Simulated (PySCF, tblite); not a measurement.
# C₃H₅F₃, a complex of two parts: NMR shifts, interaction energy, spin-spin couplings and core binding energies, part 2 of 3

tblite 0.8.0 and PySCF 2.14.0. Atoms count from 0, parts from 1.

### Step 5. Counterpoise and decomposition: wB97M-D3(BJ)/def2-SVPD

Job settings and geometry (Å):

```
{"job": {"kind": "inter", "xc": "wB97M-D3(BJ)", "basis": "def2-SVPD", "pairs": false}, "charge": 0, "multiplicity": 1, "parts": [{"atoms": "0-4", "charge": 0, "multiplicity": 1}, {"atoms": "5-10", "charge": 0, "multiplicity": 1}]}
F      0.305928    -0.511469    -1.394390
C     -0.024981     0.047817    -0.229419
F     -1.209321    -0.435207     0.147992
F     -0.148077     1.363095    -0.413684
H      0.740298    -0.163897     0.530006
C      2.827199     0.081064     2.360329
C      3.055254    -1.030845     1.662369
H      2.288848     0.061310     3.310839
H      3.178609     1.055617     2.013332
H      3.601698    -1.012529     0.716348
H      2.711848    -2.006498     2.014217
```

Method: wB97M-D3(BJ)/def2-SVPD interaction energy, counterpoise and uncorrected, gas phase.

The log of the run:

```text
part 1, own basis, geometry of the cluster
coarse grid: 23552 points
cycle   1  E = -337.9164106322  dE =  6.121e-01  |g| = 8.597e-01  |ddm| = 2.337e+00
cycle   2  E = -337.9285985653  dE = -1.219e-02  |g| = 9.102e-01  |ddm| = 1.318e+00
cycle   3  E = -338.0573890717  dE = -1.288e-01  |g| = 5.195e-02  |ddm| = 6.787e-01
cycle   4  E = -338.0578604149  dE = -4.713e-04  |g| = 1.408e-02  |ddm| = 5.672e-02
cycle   5  E = -338.0579121800  dE = -5.177e-05  |g| = 1.820e-03  |ddm| = 2.116e-02
cycle   6  E = -338.0579137731  dE = -1.593e-06  |g| = 3.452e-04  |ddm| = 4.688e-03
final grid: 51392 points
cycle   7  E = -338.0578171616  dE = -8.346e-08  |g| = 2.381e-04  |ddm| = 1.229e-03
cycle   8  E = -338.0578171695  dE = -7.874e-09  |g| = 2.211e-04  |ddm| = 4.275e-04
cycle   9  E = -338.0578171774  dE = -7.938e-09  |g| = 2.674e-05  |ddm| = 1.589e-04
cycle  10  E = -338.0578171778  dE = -3.736e-10  |g| = 1.143e-05  |ddm| = 6.355e-05
converged SCF energy = -338.0578171778

part 2, own basis, geometry of the cluster
coarse grid: 20248 points
cycle   1  E = -78.5368083289  dE =  2.000e-02  |g| = 1.383e-01  |ddm| = 2.798e+00
cycle   2  E = -78.5420504641  dE = -5.242e-03  |g| = 6.552e-02  |ddm| = 2.449e-01
cycle   3  E = -78.5431745253  dE = -1.124e-03  |g| = 1.468e-02  |ddm| = 1.013e-01
cycle   4  E = -78.5432521829  dE = -7.766e-05  |g| = 1.569e-03  |ddm| = 2.639e-02
cycle   5  E = -78.5432535486  dE = -1.366e-06  |g| = 3.116e-04  |ddm| = 5.444e-03
final grid: 43904 points
cycle   6  E = -78.5432440588  dE = -9.470e-08  |g| = 1.075e-04  |ddm| = 3.115e-03
cycle   7  E = -78.5432440687  dE = -9.958e-09  |g| = 4.186e-05  |ddm| = 5.187e-04
cycle   8  E = -78.5432440699  dE = -1.178e-09  |g| = 2.222e-05  |ddm| = 1.680e-04
cycle   9  E = -78.5432440701  dE = -1.798e-10  |g| = 3.774e-06  |ddm| = 4.049e-05
converged SCF energy = -78.5432440701

part 1, own basis, relaxed alone
coarse grid: 23552 points
cycle   1  E = -337.9172461154  dE =  6.215e-01  |g| = 8.578e-01  |ddm| = 2.340e+00
cycle   2  E = -337.9301669881  dE = -1.292e-02  |g| = 9.048e-01  |ddm| = 1.312e+00
cycle   3  E = -338.0573014445  dE = -1.271e-01  |g| = 5.184e-02  |ddm| = 6.745e-01
cycle   4  E = -338.0577703433  dE = -4.689e-04  |g| = 1.404e-02  |ddm| = 5.637e-02
cycle   5  E = -338.0578218127  dE = -5.147e-05  |g| = 1.810e-03  |ddm| = 2.113e-02
cycle   6  E = -338.0578233828  dE = -1.570e-06  |g| = 3.410e-04  |ddm| = 4.669e-03
final grid: 51392 points
cycle   7  E = -338.0577786894  dE = -8.755e-08  |g| = 2.062e-04  |ddm| = 1.163e-03
cycle   8  E = -338.0577786980  dE = -8.562e-09  |g| = 1.757e-04  |ddm| = 3.905e-04
cycle   9  E = -338.0577787032  dE = -5.231e-09  |g| = 2.945e-05  |ddm| = 1.390e-04
cycle  10  E = -338.0577787036  dE = -3.920e-10  |g| = 1.163e-05  |ddm| = 6.446e-05
converged SCF energy = -338.0577787036

part 2, own basis, relaxed alone
coarse grid: 20248 points
cycle   1  E = -78.5367713027  dE =  2.295e-02  |g| = 1.390e-01  |ddm| = 2.800e+00
cycle   2  E = -78.5420331632  dE = -5.262e-03  |g| = 6.611e-02  |ddm| = 2.459e-01
cycle   3  E = -78.5431771537  dE = -1.144e-03  |g| = 1.465e-02  |ddm| = 1.019e-01
cycle   4  E = -78.5432546201  dE = -7.747e-05  |g| = 1.567e-03  |ddm| = 2.642e-02
cycle   5  E = -78.5432559834  dE = -1.363e-06  |g| = 3.112e-04  |ddm| = 5.434e-03
final grid: 43904 points
cycle   6  E = -78.5432563584  dE = -8.807e-08  |g| = 1.068e-04  |ddm| = 2.229e-03
cycle   7  E = -78.5432563676  dE = -9.250e-09  |g| = 4.267e-05  |ddm| = 4.098e-04
cycle   8  E = -78.5432563687  dE = -1.104e-09  |g| = 2.083e-05  |ddm| = 1.485e-04
cycle   9  E = -78.5432563689  dE = -1.874e-10  |g| = 9.592e-07  |ddm| = 4.455e-05
converged SCF energy = -78.5432563689

cluster
final grid: 95296 points
cycle   1  E = -416.6036253051  dE = -1.906e-03  |g| = 1.298e-02  |ddm| = 1.209e+00
cycle   2  E = -416.6037278531  dE = -1.025e-04  |g| = 4.015e-03  |ddm| = 1.608e-01
cycle   3  E = -416.6037373841  dE = -9.531e-06  |g| = 2.153e-03  |ddm| = 2.101e-02
cycle   4  E = -416.6037390453  dE = -1.661e-06  |g| = 9.179e-04  |ddm| = 7.360e-03
cycle   5  E = -416.6037392791  dE = -2.338e-07  |g| = 1.264e-04  |ddm| = 1.391e-03
cycle   6  E = -416.6037392887  dE = -9.596e-09  |g| = 5.078e-05  |ddm| = 9.308e-04
cycle   7  E = -416.6037392894  dE = -7.277e-10  |g| = 1.217e-05  |ddm| = 1.198e-04
converged SCF energy = -416.6037392894

part 1 in the basis of the cluster
final grid: 95296 points
cycle   1  E = -338.0581940391  dE = -3.767e-04  |g| = 2.974e-03  |ddm| = 9.798e-01
cycle   2  E = -338.0581977895  dE = -3.750e-06  |g| = 5.013e-04  |ddm| = 1.066e-01
cycle   3  E = -338.0581978815  dE = -9.206e-08  |g| = 3.574e-04  |ddm| = 1.351e-02
cycle   4  E = -338.0581979027  dE = -2.114e-08  |g| = 4.307e-05  |ddm| = 3.545e-04
cycle   5  E = -338.0581979032  dE = -5.367e-10  |g| = 1.447e-05  |ddm| = 1.813e-04
converged SCF energy = -338.0581979032

part 2 in the basis of the cluster
final grid: 95296 points
cycle   1  E = -78.5439533328  dE = -7.107e-04  |g| = 5.788e-03  |ddm| = 5.838e-01
cycle   2  E = -78.5439845815  dE = -3.125e-05  |g| = 1.354e-03  |ddm| = 9.498e-02
cycle   3  E = -78.5439868483  dE = -2.267e-06  |g| = 4.423e-04  |ddm| = 2.476e-02
cycle   4  E = -78.5439869241  dE = -7.580e-08  |g| = 1.054e-04  |ddm| = 1.883e-03
cycle   5  E = -78.5439869331  dE = -8.994e-09  |g| = 1.841e-05  |ddm| = 1.097e-03
cycle   6  E = -78.5439869333  dE = -1.560e-10  |g| = 1.363e-05  |ddm| = 1.116e-04
converged SCF energy = -78.5439869333

Interaction energy (kcal/mol)
  counterpoise       -1.897
  uncorrected        -2.603
  dispersion part    -0.922
  deformation        -0.015
  binding            -1.912

Decomposition of the uncorrected value (kcal/mol)
  electrostatic      -2.194
  Pauli               1.780
  orbital            -1.267
  dispersion         -0.922

Charge of each part in the cluster: -0.008 0.008
```

Wall time 30 s (1 thread of Intel Xeon Platinum 8488C, shared host); peak memory 0.78 GiB.

Contacts at this geometry (a selection, picked against the atoms' radii; other short pairs can be missing):

| atoms | distance (Å) | kind (by distance and angle) | angle (°) |
| --- | --- | --- | --- |
| H4···C6 | 2.72 | inside the van der Waals sum | – |

The decomposition goes in steps from the parts' own densities: electrostatics between them unchanged, then the rise on making their orbitals orthogonal (called Pauli here; it holds the exchange-correlation between the parts too, so it can be small or negative at long range), then orbital relaxation, then the dispersion term. Charges of the parts share the cluster's density out in proportion to the parts' own densities.

The SCF energies in the log hold no dispersion term; the tabulated energies do.

The parts:

| part | SMILES | deformation (kcal/mol) | HOMO alone (eV) | charge in the cluster (e) |
| --- | --- | --- | --- | --- |
| 1 | FC(F)F | -0.02 | -14.08 | -0.008 |
| 2 | C=C | 0.01 | -10.29 | 0.008 |

A deformation below zero shows that the part was relaxed at another level.

### Step 6. Counterpoise and decomposition: PBE0-D3(BJ)/def2-SVPD

The job, as its differences from that of step 5:

```diff
@@ -1,2 +1,2 @@
-{"job": {"kind": "inter", "xc": "wB97M-D3(BJ)", "basis": "def2-SVPD", "pairs": false}, "charge": 0, "multiplicity": 1, "parts": [{"atoms": "0-4", "charge": 0, "multiplicity": 1}, {"atoms": "5-10", "charge": 0, "multiplicity": 1}]}
+{"job": {"kind": "inter", "xc": "PBE0", "basis": "def2-SVPD", "disp": "d3bj"}, "charge": 0, "multiplicity": 1, "parts": [{"atoms": "0-4", "charge": 0, "multiplicity": 1}, {"atoms": "5-10", "charge": 0, "multiplicity": 1}]}
 F      0.305928    -0.511469    -1.394390
```

With the program's defaults for keys left out, this is: PBE0-D3(BJ)/def2-SVPD interaction energy, counterpoise and uncorrected, gas phase.

The log of the run:

```text
part 1, own basis, geometry of the cluster
coarse grid: 4968 points
cycle   1  E = -337.5373840363  dE =  5.662e-01  |g| = 7.549e-01  |ddm| = 2.376e+00
cycle   2  E = -337.4469534406  dE =  9.043e-02  |g| = 1.087e+00  |ddm| = 1.265e+00
cycle   3  E = -337.6364582509  dE = -1.895e-01  |g| = 3.676e-02  |ddm| = 7.486e-01
cycle   4  E = -337.6366435629  dE = -1.853e-04  |g| = 1.443e-02  |ddm| = 3.523e-02
cycle   5  E = -337.6366811796  dE = -3.762e-05  |g| = 1.454e-03  |ddm| = 1.233e-02
cycle   6  E = -337.6366816337  dE = -4.541e-07  |g| = 1.495e-04  |ddm| = 1.904e-03
final grid: 51392 points
cycle   7  E = -337.6793646819  dE = -1.731e-05  |g| = 4.781e-03  |ddm| = 2.129e-02
cycle   8  E = -337.6793619112  dE =  2.771e-06  |g| = 6.459e-03  |ddm| = 7.920e-03
cycle   9  E = -337.6793687844  dE = -6.873e-06  |g| = 3.152e-04  |ddm| = 4.250e-03
cycle  10  E = -337.6793688030  dE = -1.857e-08  |g| = 9.482e-05  |ddm| = 3.452e-04
cycle  11  E = -337.6793688045  dE = -1.525e-09  |g| = 2.239e-05  |ddm| = 7.552e-05
cycle  12  E = -337.6793688046  dE = -5.360e-11  |g| = 1.282e-05  |ddm| = 2.030e-05
converged SCF energy = -337.6793688046

part 2, own basis, geometry of the cluster
coarse grid: 4656 points
cycle   1  E = -78.4008141576  dE = -2.620e-02  |g| = 2.355e-01  |ddm| = 2.755e+00
cycle   2  E = -78.4009452087  dE = -1.311e-04  |g| = 2.391e-01  |ddm| = 5.120e-01
cycle   3  E = -78.4169257057  dE = -1.598e-02  |g| = 3.791e-03  |ddm| = 2.403e-01
cycle   4  E = -78.4169312215  dE = -5.516e-06  |g| = 5.099e-04  |ddm| = 7.240e-03
final grid: 43904 points
cycle   5  E = -78.4293024011  dE = -7.713e-06  |g| = 4.359e-03  |ddm| = 3.520e-02
cycle   6  E = -78.4293022677  dE =  1.333e-07  |g| = 4.455e-03  |ddm| = 9.068e-03
cycle   7  E = -78.4293077769  dE = -5.509e-06  |g| = 6.120e-05  |ddm| = 4.446e-03
cycle   8  E = -78.4293077773  dE = -4.844e-10  |g| = 4.435e-05  |ddm| = 1.865e-04
cycle   9  E = -78.4293077778  dE = -4.421e-10  |g| = 1.857e-05  |ddm| = 5.640e-05
converged SCF energy = -78.4293077778

part 1, own basis, relaxed alone
coarse grid: 4968 points
cycle   1  E = -337.5383151178  dE =  5.744e-01  |g| = 7.527e-01  |ddm| = 2.379e+00
cycle   2  E = -337.4499909178  dE =  8.832e-02  |g| = 1.079e+00  |ddm| = 1.257e+00
cycle   3  E = -337.6365856493  dE = -1.866e-01  |g| = 3.669e-02  |ddm| = 7.427e-01
cycle   4  E = -337.6367701529  dE = -1.845e-04  |g| = 1.433e-02  |ddm| = 3.505e-02
cycle   5  E = -337.6368072642  dE = -3.711e-05  |g| = 1.454e-03  |ddm| = 1.225e-02
cycle   6  E = -337.6368077162  dE = -4.520e-07  |g| = 1.840e-04  |ddm| = 1.899e-03
final grid: 51392 points
cycle   7  E = -337.6794021803  dE = -1.680e-05  |g| = 4.741e-03  |ddm| = 2.052e-02
cycle   8  E = -337.6793994779  dE =  2.702e-06  |g| = 6.388e-03  |ddm| = 7.838e-03
cycle   9  E = -337.6794061716  dE = -6.694e-06  |g| = 2.949e-04  |ddm| = 4.192e-03
cycle  10  E = -337.6794061880  dE = -1.636e-08  |g| = 9.032e-05  |ddm| = 3.351e-04
cycle  11  E = -337.6794061894  dE = -1.443e-09  |g| = 1.509e-05  |ddm| = 7.202e-05
cycle  12  E = -337.6794061895  dE = -1.910e-11  |g| = 1.069e-05  |ddm| = 1.549e-05
converged SCF energy = -337.6794061895

part 2, own basis, relaxed alone
coarse grid: 4656 points
cycle   1  E = -78.4004698853  dE = -2.362e-02  |g| = 2.365e-01  |ddm| = 2.756e+00
cycle   2  E = -78.4005777046  dE = -1.078e-04  |g| = 2.403e-01  |ddm| = 5.139e-01
cycle   3  E = -78.4167121037  dE = -1.613e-02  |g| = 3.798e-03  |ddm| = 2.415e-01
cycle   4  E = -78.4167176327  dE = -5.529e-06  |g| = 5.112e-04  |ddm| = 7.236e-03
final grid: 43904 points
cycle   5  E = -78.4293115583  dE = -7.442e-06  |g| = 4.291e-03  |ddm| = 3.007e-02
cycle   6  E = -78.4293114181  dE =  1.402e-07  |g| = 4.388e-03  |ddm| = 9.011e-03
cycle   7  E = -78.4293167590  dE = -5.341e-06  |g| = 4.786e-05  |ddm| = 4.380e-03
cycle   8  E = -78.4293167596  dE = -5.539e-10  |g| = 8.399e-06  |ddm| = 1.630e-04
converged SCF energy = -78.4293167596

cluster
final grid: 95296 points
cycle   1  E = -416.1117772179  dE = -2.160e-03  |g| = 1.389e-02  |ddm| = 1.180e+00
cycle   2  E = -416.1118198700  dE = -4.265e-05  |g| = 8.515e-03  |ddm| = 6.083e-02
cycle   3  E = -416.1118371193  dE = -1.725e-05  |g| = 2.834e-03  |ddm| = 1.498e-02
cycle   4  E = -416.1118390136  dE = -1.894e-06  |g| = 7.942e-04  |ddm| = 3.524e-03
cycle   5  E = -416.1118391882  dE = -1.746e-07  |g| = 2.171e-04  |ddm| = 1.369e-03
cycle   6  E = -416.1118391965  dE = -8.269e-09  |g| = 5.166e-05  |ddm| = 2.538e-04
cycle   7  E = -416.1118391970  dE = -4.727e-10  |g| = 6.474e-06  |ddm| = 6.866e-05
converged SCF energy = -416.1118391970

part 1 in the basis of the cluster
final grid: 95296 points
cycle   1  E = -337.6797848359  dE = -4.154e-04  |g| = 1.004e-03  |ddm| = 9.594e-01
cycle   2  E = -337.6797852043  dE = -3.684e-07  |g| = 3.612e-04  |ddm| = 3.378e-02
cycle   3  E = -337.6797852112  dE = -6.925e-09  |g| = 3.222e-04  |ddm| = 1.865e-03
cycle   4  E = -337.6797852287  dE = -1.754e-08  |g| = 4.578e-05  |ddm| = 2.522e-04
cycle   5  E = -337.6797852291  dE = -3.472e-10  |g| = 2.916e-06  |ddm| = 4.042e-05
converged SCF energy = -337.6797852291

part 2 in the basis of the cluster
final grid: 95296 points
cycle   1  E = -78.4299615696  dE = -6.549e-04  |g| = 2.464e-03  |ddm| = 6.106e-01
cycle   2  E = -78.4299661831  dE = -4.613e-06  |g| = 1.098e-03  |ddm| = 3.565e-02
cycle   3  E = -78.4299664624  dE = -2.794e-07  |g| = 6.401e-04  |ddm| = 3.378e-03
cycle   4  E = -78.4299665762  dE = -1.137e-07  |g| = 1.007e-04  |ddm| = 9.914e-04
cycle   5  E = -78.4299665787  dE = -2.559e-09  |g| = 2.567e-05  |ddm| = 1.202e-04
cycle   6  E = -78.4299665789  dE = -1.906e-10  |g| = 3.140e-06  |ddm| = 4.384e-05
converged SCF energy = -78.4299665789

Interaction energy (kcal/mol)
  counterpoise       -2.077
  uncorrected        -2.752
  dispersion part    -0.767
  deformation         0.029
  binding            -2.048

Decomposition of the uncorrected value (kcal/mol)
  electrostatic      -2.177
  Pauli               1.587
  orbital            -1.394
  dispersion         -0.767

Charge of each part in the cluster: -0.009 0.009
```

Run time: 16 s. Hardware: 1 thread of Intel Xeon Platinum 8488C, shared host; peak memory 0.71 GiB.

In short: -2.08 kcal/mol with counterpoise, basis-set superposition error 0.68.

(Part 2 of 3 ends here.)
